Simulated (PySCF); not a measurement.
**BSiH3 (SMILES B[SiH]) at UPBE0/STO-3G**

What is the energy change on altering one bond length of BSiH3 at UPBE0/STO-3G? 

The results are computed with PySCF 2.14.0.

13 further runs of the same task are left out: 1 that didn't finish, 12 set aside as unsound or not needed.

## 1. The structure to begin with

The species is BSiH3 (5 atoms), meant as a triplet with charge 0. SMILES: `B[SiH]`. Geometry: relaxed at GFN2-xTB.

Bond lengths: B1–Si2 1.878 Å, B1–H3 1.179 Å, B1–H4 1.176 Å, Si2–H5 1.476 Å. Angles: B1–Si2–H5 134.9°, Si2–B1–H3 120.6°, Si2–B1–H4 121.0°, H3–B1–H4 118.4°.

## 2. A single-point energy at UPBE0/STO-3G

The input, job.py:

```python
# B[SiH]
from pyscf import gto, dft

molecule = gto.M(
    atom='''
B       -0.206730      -0.708170       0.126670
Si       0.760780       0.829450      -0.350440
H       -1.303690      -0.620750       0.549520
H        0.263590      -1.779740       0.010050
H        0.486040       2.279200      -0.335800
''',
    spin=2,
    verbose=3,
    max_memory=1860,
    basis='sto-3g',
    charge=0,
)

mf = dft.UKS(molecule, xc='pbe0')
mf.grids.level = 5
mf.conv_tol = 1e-10
mf.kernel()
if not mf.converged:
    mf = mf.newton().run(mf.mo_coeff, mf.mo_occ)

etot = mf.e_tot
print('E = %.10f Eh' % etot)
```

Command:

```bash
$ OMP_NUM_THREADS=1 python job.py
```

The program printed:

```text
WARN: HOMO -0.106131099199569 >= LUMO -0.128354055864433

converged SCF energy = -312.168277953856  <S^2> = 2.0012456  2S+1 = 3.0008303
E = -312.1682779539 Eh
```

It took 3 s on 1 thread of Arm Neoverse V2, shared host; peak memory 0.2 GiB.

## 3. The distorted shape, same level

The input, job.py:

```python
from pyscf import gto, dft

mol = gto.Mole()
mol.atom = '''
B      1.267719    -1.470409    -0.399893
Si     3.096048     1.435272    -1.301500
H     -2.463617    -1.173047     1.038442
H      2.156495    -3.495383    -0.620272
H      2.576865     4.174902    -1.273834
'''
mol.unit = 'bohr'
mol.charge = 0
mol.basis = 'sto-3g'
mol.max_memory = 1860
mol.spin = 2
mol.verbose = 3
mol.build()

mf = dft.UKS(mol, xc='pbe0')
mf.conv_tol = 1e-10
mf.grids.level = 5
mf.kernel()
if not mf.converged:
    mf = mf.newton().run(mf.mo_coeff, mf.mo_occ)

energy = mf.e_tot
print(f'total energy: {energy:.8f} hartree')
```

Command:

```bash
$ OMP_NUM_THREADS=1 python job.py
```

The program printed:

```text
WARN: HOMO -0.12077193930069 >= LUMO -0.120838989380176

converged SCF energy = -312.01115603635  <S^2> = 2.1563824  2S+1 = 3.1025038
total energy: -312.01115604 hartree
```

Wall time 3.6 s (1 thread of Arm Neoverse V2, shared host); peak memory 0.19 GiB.

## 4. Results

Level: UPBE0/STO-3G.

```
                                                         quantity          value
                                        first shape: total energy  -312.16828 Eh
                                       first shape: dipole moment         1.86 D
                  first shape: HOMO energy (highest over α and β)       -3.44 eV
                   first shape: LUMO energy (lowest over α and β)        0.68 eV
                                                first shape: ⟨S²⟩          2.001
                                    distorted shape: total energy  -312.01116 Eh
                                   distorted shape: dipole moment         2.02 D
              distorted shape: HOMO energy (highest over α and β)       -3.46 eV
               distorted shape: LUMO energy (lowest over α and β)        0.41 eV
                                            distorted shape: ⟨S²⟩          2.156
energy change with the B1–H3 bond stretched from 1.179 to 2.122 Å       4.276 eV
```

What this shows: With the B1–H3 bond stretched from 1.179 to 2.122 Å the energy rises by 4.28 eV (99 kcal/mol). The first shape isn't relaxed at this level, so the change isn't measured from a minimum. The minimal basis adds a large error of its own. ⟨S²⟩ (distorted shape) is 2.16 where a pure triplet has 2.00: the reference is spin-contaminated. Mulliken charges (distorted shape) run from -0.11 on H5 to +0.31 on Si2.
